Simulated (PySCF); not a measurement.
Gas-phase reaction: C4H8 (1-butene) → 2 C2H4

Computed with PySCF (xtb for GFN2) and rigid-rotor harmonic-oscillator thermochemistry at 1 bar. 'Table' is the NASA 1993 thermochemical table (part measured, part estimated). S°(298 K) at PBE0/def2-TZVP differs from the NASA 1993 table for C4H8 (1-butene) (-15 J/mol/K); whether the harmonic model or the table's entry is off was not settled. † marks an energy on the PBE0/def2-TZVP geometry and frequencies; other levels use their own. MP2 and CCSD(T) freeze the core. 6-31G* has spherical d functions here. All species are closed-shell singlets. B3LYP is the form with VWN-RPA correlation. MP2 isn't extrapolated to the basis-set limit; its ΔH°(298 K) is 124.8 kJ in def2-SVP and 116.4 kJ in def2-TZVPP. CCSD(T) isn't extrapolated to the basis-set limit. The harmonic model lacks anharmonicity and excited electronic states, which grow with temperature; levels with a mode under 35 cm⁻¹ are left out. Internal rotation in C4H8 (1-butene) is treated as a harmonic vibration of one conformer, which makes the entropy rough.

```json
[
 {"level": "table", "ΔH°(298 K), kJ": "105.5", "minus table": "-", "ΔG°(600 K), kJ": "27.3"},
 {"level": "B3LYP/6-31G*", "ΔH°(298 K), kJ": "107.5", "minus table": "2.0", "ΔG°(600 K), kJ": "20.7"},
 {"level": "CCSD(T)/def2-SVP†", "ΔH°(298 K), kJ": "110.6", "minus table": "5.1", "ΔG°(600 K), kJ": "23.7"},
 {"level": "GFN2-xTB", "ΔH°(298 K), kJ": "150.3", "minus table": "44.8", "ΔG°(600 K), kJ": "64.7"},
 {"level": "HF/6-31G*", "ΔH°(298 K), kJ": "96.2", "minus table": "-9.3", "ΔG°(600 K), kJ": "8.7"},
 {"level": "HF/def2-TZVP†", "ΔH°(298 K), kJ": "78.0", "minus table": "-27.5", "ΔG°(600 K), kJ": "-8.9"},
 {"level": "MP2/def2-TZVPP†", "ΔH°(298 K), kJ": "116.4", "minus table": "10.9", "ΔG°(600 K), kJ": "29.5"},
 {"level": "PBE/def2-TZVP†", "ΔH°(298 K), kJ": "107.2", "minus table": "1.7", "ΔG°(600 K), kJ": "20.3"},
 {"level": "PBE0/def2-QZVP†", "ΔH°(298 K), kJ": "117.3", "minus table": "11.8", "ΔG°(600 K), kJ": "30.4"},
 {"level": "PBE0/def2-SVP†", "ΔH°(298 K), kJ": "133.6", "minus table": "28.1", "ΔG°(600 K), kJ": "46.7"},
 {"level": "r2SCAN/def2-TZVP†", "ΔH°(298 K), kJ": "113.8", "minus table": "8.3", "ΔG°(600 K), kJ": "26.9"},
 {"level": "ωB97M-V/def2-TZVP†", "ΔH°(298 K), kJ": "109.5", "minus table": "4.0", "ΔG°(600 K), kJ": "22.7"}
]
```
